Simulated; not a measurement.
System: cubic perovskite KNbO₃ (cubic high-temperature phase). Method: r²SCAN+rVV10 (plane waves, PAW).

Numerical settings: plane-wave cutoff 560 eV, 8×8×8 k mesh, Fermi–Dirac smearing 0.01 eV, no spin polarisation, scalar-relativistic PAW data made under PBE.

Computed points:

```tsv
V (Å³/atom)	E − E_lowest (meV/atom)
11.917	31.78
12.171	13.60
12.424	3.28
12.678	0.00
12.931	3.04
13.185	11.76
13.438	25.54
```

**Question.** What bulk modulus B0 and pressure derivative B′ does a third-order Birch–Murnaghan fit give?

**Answer.** V0 = 12.678 Å³/atom, B0 = 199 GPa, B′ = 4.5 (fit to the energies at full precision).

Note: the relaxation could not lower the start's symmetry, so the cell can be a saddle point above a distorted one.

Computed values are for the static lattice.

Computing time: very roughly 100 core-seconds.
